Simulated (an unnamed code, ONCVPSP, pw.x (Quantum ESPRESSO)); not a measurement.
**Equation-of-state test of one ONCV potential (radium)**

| Quantity | Value |
| --- | --- |
| Element | Ra |
| Generator | ONCVPSP 4.0.1.1 (patched build) |
| Type | optimised norm-conserving Vanderbilt (ONCV) |
| Functional | PBE |
| Relativity | scalar-relativistic |
| Frozen core | [Xe] 4f14 5d10 |
| Valence charge | 10 |
| Reference configuration | 6s2 6p6 7s2 |
| Partial waves | 6s+7s: rc 3.00 bohr, ncon 3, nbas 7, qcut 3.7 1/bohr, 2 projectors; 6p: rc 3.10 bohr, ncon 4, nbas 8, qcut 5.1 1/bohr, 2 projectors, debl 0.6 Ha; d scattering state at 0.14 Ha: rc 2.80 bohr, ncon 3, nbas 6, qcut 3.2 1/bohr, 2 projectors, debl 3.5 Ha |
| Local potential | polynomial inside 2.20 bohr (lpopt 5, dvloc0 1 Ha) |
| Core correction | Teter function, parameters optimised by the program |

In the p channel the program set the typed energies aside and used -0.609, 0.250 Ha. In the d channel the program set the typed energies aside and used 0.050, 3.550 Ha.

Atomic tests: cutoffs needed: 5.7 Ha and 8.2 Ha (the cutoffs (Ha) at which the residual kinetic energy of the hardest occupied pseudo-wave falls to 1 and 0.1 mHa per electron); ghost test: no bound ghost flagged; no localised positive-energy state flagged; largest excitation error: -354 meV (all-electron minus pseudo) for 6s1 6p6 7s2, out of 4 test configurations.

Crystal test: fcc Ra in pw.x 7.5, no spin, 9³ k-points, Fermi–Dirac smearing 0.01 Ry, cutoffs 50/200 Ry. The reference is all-electron LAPW (unnamed code) with the same functional, mesh and smearing; V0 and B0 come from Birch–Murnaghan fits to the pressures at five volumes. Errors are pseudo minus all-electron; Δ is the rms difference of the E(V) curves that follow from these fits, minima aligned, over ±6 % about the mean V0. Mesh and smearing are coarse, so the numbers serve the comparison and aren't converged zero-temperature values; the lattice is a test structure that the element need not adopt.

The all-electron pressure does not pass through zero within these volumes, so pressures are compared.

Q: How far does the potential miss the all-electron equation of state?

A: mean pressure error (GPa): +0.05.

```tsv
V (Å³/atom)	P all-electron (GPa)	P pseudo (GPa)
64.820	0.85	0.91
66.526	0.60	0.66
68.232	0.38	0.43
69.938	0.19	0.23
71.644	0.01	0.04
```

Q: At the middle volume, how do free energy and pressure move when the wave cutoff is lowered (ecutrho kept at four times it)?

A:

```
cutoff (Ry)  shift of F (meV/atom)  shift of P (GPa)
         22                   +0.5             -0.01
         30                   +0.2             -0.00
         40                   +0.0             +0.00
```

The run at the middle volume (35 k-points, 7 iterations) took about 26 s on one core of a shared host (Neoverse-N1, 64 threads, 124 GiB, load 59).
